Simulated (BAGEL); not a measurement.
# C3H5NO (acrylamide) at 4 levels

We compute a comparison of 4 runs (B3LYP/6-31G*, B3LYP/def2-SVP, PBE0/def2-SVP, RI-MP2/def2-SVP) of C3H5NO (acrylamide). 

Program for the calculation: BAGEL 1.2.2.

4 further runs of the same task are left out: 3 that didn't finish, 1 set aside as unsound or not needed. Runs told in other sessions of the task aren't counted.

## (1) The structure to begin with

C3H5NO has 10 atoms, charge 0, and is taken as a singlet. SMILES: `C=CC(N)=O`. The shape is that of a PBE0-D4/def2-TZVP optimisation. This is one conformer, not always the lowest.

Bond lengths: C1–C2 1.325 Å, C2–C3 1.490 Å, C3–N4 1.358 Å, C3–O5 1.214 Å, C1–H6 1.083 Å, C1–H7 1.085 Å, C2–H8 1.087 Å, N4–H9 1.005 Å, N4–H10 1.003 Å. Some angles: C1–C2–C3 120.4°, C2–C3–N4 114.4°, C2–C3–O5 123.2°, N4–C3–O5 122.4°, C1–C2–H8 121.1°, C3–C2–H8 118.5°, C2–C1–H6 121.9°, C2–C1–H7 119.5°, C3–N4–H9 118.5°, C3–N4–H10 122.2°.

## (2) A single-point energy at B3LYP/6-31G(d) (density fitting with cc-pvqz-jkfit, spherical functions) (run 1)

input.json reads:

```json
{ "bagel" : [

{
  "title" : "molecule",
  "basis" : "6-31gs.json",
  "df_basis" : "cc-pvqz-jkfit",
  "angstrom" : "true",
  "geometry" : [
    { "atom" : "C", "xyz" : [      -0.558600,      -0.299760,       1.693560 ] },
    { "atom" : "C", "xyz" : [       0.225020,       0.037950,       0.680540 ] },
    { "atom" : "C", "xyz" : [      -0.272440,      -0.052300,      -0.720640 ] },
    { "atom" : "N", "xyz" : [       0.631540,       0.322960,      -1.661880 ] },
    { "atom" : "O", "xyz" : [      -1.390460,      -0.428740,      -1.006250 ] },
    { "atom" : "H", "xyz" : [      -0.221030,      -0.243200,       2.721170 ] },
    { "atom" : "H", "xyz" : [      -1.568270,      -0.643650,       1.496300 ] },
    { "atom" : "H", "xyz" : [       1.240620,       0.385630,       0.848750 ] },
    { "atom" : "H", "xyz" : [       0.359560,       0.286490,      -2.628460 ] },
    { "atom" : "H", "xyz" : [       1.554040,       0.634620,      -1.423100 ] }
  ]
},

{
  "title" : "ks",
  "xc_func" : "b3lyp"
},

{
  "title" : "print",
  "file" : "orbitals.molden",
  "orbitals" : "true"
}

]}
```

The basis set 6-31G* is read from a file made from the Basis Set Exchange's data (not shown).

Started as:

```
$ BAGEL_NUM_THREADS=1 BAGEL input.json > input.out
```

What it wrote:

```text
* using 1 threads per process

  ===============================================================
  ===============================================================

  *** Geometry ***

  { "atom" : "C", "xyz" : [     -1.055601,     -0.566464,      3.200365 ] },
  { "atom" : "C", "xyz" : [      0.425226,      0.071715,      1.286034 ] },
  { "atom" : "C", "xyz" : [     -0.514837,     -0.098833,     -1.361812 ] },
  { "atom" : "N", "xyz" : [      1.193438,      0.610306,     -3.140498 ] },
  { "atom" : "O", "xyz" : [     -2.627589,     -0.810201,     -1.901537 ] },
  { "atom" : "H", "xyz" : [     -0.417686,     -0.459581,      5.142266 ] },
  { "atom" : "H", "xyz" : [     -2.963601,     -1.216322,      2.827597 ] },
  { "atom" : "H", "xyz" : [      2.344432,      0.728735,      1.603905 ] },
  { "atom" : "H", "xyz" : [      0.679470,      0.541388,     -4.967070 ] },
  { "atom" : "H", "xyz" : [      2.936710,      1.199258,     -2.689269 ] },

  Number of auxiliary basis functions:      785

  Since a DF basis is specified, we compute 2- and 3-index integrals:
    o Being stored without compression. Storage requirement is 0.040 GB

  Number of basis functions:       80
  Number of electrons      :       38

    * METHOD: MOLECULE                             1.16

  *** Kohn-Sham DFT ***

    * Removing 19480 points whose weight is below 1.00e-10
    * Grid points: 129580

  === Nuclear Repulsion ===
   163.6231842798

       - DIIS with orbital gradients will be used.

  === KS iteration (b3lyp / 6-31gs.json) ===
      0       -206.75047197          0.15767702           0.68
      1       -171.93140603          0.15895343           0.67
      2       -188.75137898          0.17532810           0.67
      3       -233.73293293          0.10894647           0.68
      4       -245.51083634          0.05626498           0.68
      5       -247.10428000          0.02093278           0.67
[... 14 lines of this table left out ...]
     20       -247.28616064          0.00000005           0.68
     21       -247.28616064          0.00000001           0.68
    * SCF iteration converged.

    * Permanent dipole moment:
           (   -1.302354,    -0.454301,    -0.092411) a.u.

    * METHOD: KS                                  16.03

    * METHOD: PRINT                                0.03

  ===============================================================
```

Run time: 17 s. Hardware: 1 thread of Arm Neoverse N1, shared host; peak memory 0.49 GiB.

## (3) A single-point energy at B3LYP/def2-SVP (density fitting with cc-pvqz-jkfit) (run 2)

dft.json reads:

```json
{ "bagel": [

{
  "title": "molecule",
  "basis": "svp",
  "df_basis": "cc-pvqz-jkfit",
  "angstrom": true,
  "geometry": [
    { "atom": "C", "xyz": [   -0.558600,   -0.299760,    1.693560 ] },
    { "atom": "C", "xyz": [    0.225020,    0.037950,    0.680540 ] },
    { "atom": "C", "xyz": [   -0.272440,   -0.052300,   -0.720640 ] },
    { "atom": "N", "xyz": [    0.631540,    0.322960,   -1.661880 ] },
    { "atom": "O", "xyz": [   -1.390460,   -0.428740,   -1.006250 ] },
    { "atom": "H", "xyz": [   -0.221030,   -0.243200,    2.721170 ] },
    { "atom": "H", "xyz": [   -1.568270,   -0.643650,    1.496300 ] },
    { "atom": "H", "xyz": [    1.240620,    0.385630,    0.848750 ] },
    { "atom": "H", "xyz": [    0.359560,    0.286490,   -2.628460 ] },
    { "atom": "H", "xyz": [    1.554040,    0.634620,   -1.423100 ] }
  ]
},
{
  "title": "ks",
  "xc_func": "b3lyp"
},
{
  "title": "print",
  "file": "orbitals.molden",
  "orbitals": true
}

]}
```

Started as:

```
$ BAGEL_NUM_THREADS=1 BAGEL dft.json > dft.out
```

What it wrote:

```text
* using 1 threads per process

  ===============================================================
  ===============================================================

  *** Geometry ***

  { "atom" : "C", "xyz" : [     -1.055601,     -0.566464,      3.200365 ] },
  { "atom" : "C", "xyz" : [      0.425226,      0.071715,      1.286034 ] },
  { "atom" : "C", "xyz" : [     -0.514837,     -0.098833,     -1.361812 ] },
  { "atom" : "N", "xyz" : [      1.193438,      0.610306,     -3.140498 ] },
  { "atom" : "O", "xyz" : [     -2.627589,     -0.810201,     -1.901537 ] },
  { "atom" : "H", "xyz" : [     -0.417686,     -0.459581,      5.142266 ] },
  { "atom" : "H", "xyz" : [     -2.963601,     -1.216322,      2.827597 ] },
  { "atom" : "H", "xyz" : [      2.344432,      0.728735,      1.603905 ] },
  { "atom" : "H", "xyz" : [      0.679470,      0.541388,     -4.967070 ] },
  { "atom" : "H", "xyz" : [      2.936710,      1.199258,     -2.689269 ] },

  Number of auxiliary basis functions:      785

  Since a DF basis is specified, we compute 2- and 3-index integrals:
    o Being stored without compression. Storage requirement is 0.057 GB

  Number of basis functions:       95
  Number of electrons      :       38

    * METHOD: MOLECULE                             1.21

  *** Kohn-Sham DFT ***

    * Removing 19480 points whose weight is below 1.00e-10
    * Grid points: 129580

  === Nuclear Repulsion ===
   163.6231842798

       - DIIS with orbital gradients will be used.

  === KS iteration (b3lyp / svp) ===
      0       -205.98844829          0.14070979           0.84
      1       -157.26994752          0.16930037           0.81
      2       -191.43125566          0.15300878           0.82
      3       -231.20614772          0.11852105           0.82
      4       -243.35001838          0.07190807           0.84
      5       -246.31349160          0.03623316           0.84
[... 14 lines of this table left out ...]
     20       -247.11581559          0.00000002           0.82
     21       -247.11581559          0.00000001           0.83
    * SCF iteration converged.

    * Permanent dipole moment:
           (   -1.316299,    -0.460407,    -0.070072) a.u.

    * METHOD: KS                                  19.35

    * METHOD: PRINT                                0.05

  ===============================================================
```

Run time: 21 s. Hardware: 1 thread of Arm Neoverse N1, shared host; peak memory 0.57 GiB.

## (4) A single-point energy at PBE0/def2-SVP (density fitting with cc-pvqz-jkfit) (run 3)

job.json reads:

```json
{ "bagel": [

{
  "title": "molecule",
  "basis": "svp",
  "df_basis": "cc-pvqz-jkfit",
  "angstrom": "true",
  "geometry": [
    { "atom": "C", "xyz": [   -0.558600,   -0.299760,    1.693560 ] },
    { "atom": "C", "xyz": [    0.225020,    0.037950,    0.680540 ] },
    { "atom": "C", "xyz": [   -0.272440,   -0.052300,   -0.720640 ] },
    { "atom": "N", "xyz": [    0.631540,    0.322960,   -1.661880 ] },
    { "atom": "O", "xyz": [   -1.390460,   -0.428740,   -1.006250 ] },
    { "atom": "H", "xyz": [   -0.221030,   -0.243200,    2.721170 ] },
    { "atom": "H", "xyz": [   -1.568270,   -0.643650,    1.496300 ] },
    { "atom": "H", "xyz": [    1.240620,    0.385630,    0.848750 ] },
    { "atom": "H", "xyz": [    0.359560,    0.286490,   -2.628460 ] },
    { "atom": "H", "xyz": [    1.554040,    0.634620,   -1.423100 ] }
  ]
},
{ "title": "ks", "xc_func": "pbe0" },
{ "title": "print", "file": "orbitals.molden", "orbitals": "true" }

]}
```

Started as:

```
$ BAGEL_NUM_THREADS=1 BAGEL job.json > job.out
```

What it wrote:

```text
* using 1 threads per process

  ===============================================================
  ===============================================================

  *** Geometry ***

  { "atom" : "C", "xyz" : [     -1.055601,     -0.566464,      3.200365 ] },
  { "atom" : "C", "xyz" : [      0.425226,      0.071715,      1.286034 ] },
  { "atom" : "C", "xyz" : [     -0.514837,     -0.098833,     -1.361812 ] },
  { "atom" : "N", "xyz" : [      1.193438,      0.610306,     -3.140498 ] },
  { "atom" : "O", "xyz" : [     -2.627589,     -0.810201,     -1.901537 ] },
  { "atom" : "H", "xyz" : [     -0.417686,     -0.459581,      5.142266 ] },
  { "atom" : "H", "xyz" : [     -2.963601,     -1.216322,      2.827597 ] },
  { "atom" : "H", "xyz" : [      2.344432,      0.728735,      1.603905 ] },
  { "atom" : "H", "xyz" : [      0.679470,      0.541388,     -4.967070 ] },
  { "atom" : "H", "xyz" : [      2.936710,      1.199258,     -2.689269 ] },

  Number of auxiliary basis functions:      785

  Since a DF basis is specified, we compute 2- and 3-index integrals:
    o Being stored without compression. Storage requirement is 0.057 GB

  Number of basis functions:       95
  Number of electrons      :       38

    * METHOD: MOLECULE                             1.22

  *** Kohn-Sham DFT ***

    * Removing 19480 points whose weight is below 1.00e-10
    * Grid points: 129580

  === Nuclear Repulsion ===
   163.6231842798

       - DIIS with orbital gradients will be used.

  === KS iteration (pbe0 / svp) ===
      0       -205.69680912          0.14043880           0.83
      1       -157.56376956          0.16771145           0.81
      2       -191.66454247          0.15229616           0.80
      3       -231.52992845          0.11590190           0.81
      4       -243.62239390          0.06804598           0.80
      5       -246.10470110          0.03363801           0.81
[... 14 lines of this table left out ...]
     20       -246.83260312          0.00000004           0.79
     21       -246.83260312          0.00000001           0.78
    * SCF iteration converged.

    * Permanent dipole moment:
           (   -1.327617,    -0.463615,    -0.083387) a.u.

    * METHOD: KS                                  18.91

    * METHOD: PRINT                                0.04

  ===============================================================
```

Wall time 20 s (1 thread of Arm Neoverse N1, shared host); peak memory 0.57 GiB.

## (5) A single-point energy at RI-MP2/def2-SVP (density fitting with cc-pvqz-jkfit) (run 4)

calc.json reads:

```json
{ "bagel": [

{
  "title": "molecule",
  "basis": "svp",
  "df_basis": "cc-pvqz-jkfit",
  "angstrom": "true",
  "geometry": [
    { "atom": "C", "xyz": [   -0.558600,   -0.299760,    1.693560 ] },
    { "atom": "C", "xyz": [    0.225020,    0.037950,    0.680540 ] },
    { "atom": "C", "xyz": [   -0.272440,   -0.052300,   -0.720640 ] },
    { "atom": "N", "xyz": [    0.631540,    0.322960,   -1.661880 ] },
    { "atom": "O", "xyz": [   -1.390460,   -0.428740,   -1.006250 ] },
    { "atom": "H", "xyz": [   -0.221030,   -0.243200,    2.721170 ] },
    { "atom": "H", "xyz": [   -1.568270,   -0.643650,    1.496300 ] },
    { "atom": "H", "xyz": [    1.240620,    0.385630,    0.848750 ] },
    { "atom": "H", "xyz": [    0.359560,    0.286490,   -2.628460 ] },
    { "atom": "H", "xyz": [    1.554040,    0.634620,   -1.423100 ] }
  ]
},
{
  "title": "hf"
},
{
  "title": "mp2",
  "ncore": 5
}

]}
```

Started as:

```
$ BAGEL_NUM_THREADS=1 BAGEL calc.json > calc.out
```

What it wrote:

```text
* using 1 threads per process

  ===============================================================
  ===============================================================

  *** Geometry ***

  { "atom" : "C", "xyz" : [     -1.055601,     -0.566464,      3.200365 ] },
  { "atom" : "C", "xyz" : [      0.425226,      0.071715,      1.286034 ] },
  { "atom" : "C", "xyz" : [     -0.514837,     -0.098833,     -1.361812 ] },
[... 6 lines of this table left out ...]
  { "atom" : "H", "xyz" : [      2.936710,      1.199258,     -2.689269 ] },

  Number of auxiliary basis functions:      785

  Since a DF basis is specified, we compute 2- and 3-index integrals:
    o Being stored without compression. Storage requirement is 0.057 GB

  Number of basis functions:       95
  Number of electrons      :       38

    * METHOD: MOLECULE                             1.23

  *** RHF ***

  === Nuclear Repulsion ===
   163.6231842798

      * DIIS with orbital gradients will be used.

  === RHF iteration (svp) ===
      0       -245.40604201          0.01730843           0.23
      1       -245.56976636          0.01063933           0.22
      2       -245.63585263          0.00226055           0.24
[... 12 lines of this table left out ...]
     15       -245.63977460          0.00000001           0.22
    * SCF iteration converged.

    * Permanent dipole moment:
           (   -1.412450,    -0.481186,    -0.288197) a.u.

    * METHOD: HF                                   3.97

  *** RHF ***

  === Nuclear Repulsion ===
   163.6231842798

      * DIIS with orbital gradients will be used.

  === RHF iteration (svp) ===
      0       -245.63977460          0.00000000           0.22
    * SCF iteration converged.

    * Permanent dipole moment:
           (   -1.412451,    -0.481186,    -0.288198) a.u.

  === DF-MP2 calculation ===

    * freezing 5 orbitals
    * 3-index integral transformation done
    * assembly done

      MP2 correlation energy:   -0.7371464531      0.19

      MP2 total energy:       -246.3769210551

    * METHOD: MP2                                  0.67

  ===============================================================
```

Wall time 6.3 s (1 thread of Arm Neoverse N1, shared host); peak memory 0.18 GiB.

## (6) The series

```tsv
run	level	frozen core orbitals	energy (Eh)	dipole moment (D)	HOMO energy (eV)	LUMO energy (eV)	wall time
1	B3LYP/6-31G* (density fitting with cc-pvqz-jkfit, spherical functions)	–	-247.286161	3.51	-6.74	-0.75	17 s
2	B3LYP/def2-SVP (density fitting with cc-pvqz-jkfit)	–	-247.115816	3.55	-6.89	-0.99	21 s
3	PBE0/def2-SVP (density fitting with cc-pvqz-jkfit)	–	-246.832603	3.58	-7.23	-0.82	20 s
4	RI-MP2/def2-SVP (density fitting with cc-pvqz-jkfit)	5	-246.376921	–	–	–	6.3 s
```

## (7) Outcome

| quantity | value |
| --- | --- |
| run 4: total energy | -246.37692 Eh |
| run 4: correlation energy (5 core orbitals frozen) | -737.1 mEh |

Over runs 1, 2, 3 the dipole moment (its size) runs from 3.51 D (B3LYP/6-31G*) to 3.58 D (PBE0/def2-SVP). The two ends differ in method and basis. Over runs 1, 2, 3 the HOMO–LUMO gap runs from 5.90 eV (B3LYP/def2-SVP) to 6.41 eV (PBE0/def2-SVP). Totals of different functionals can't be ranked against each other. All runs together took 65 s, the longest 21 s.
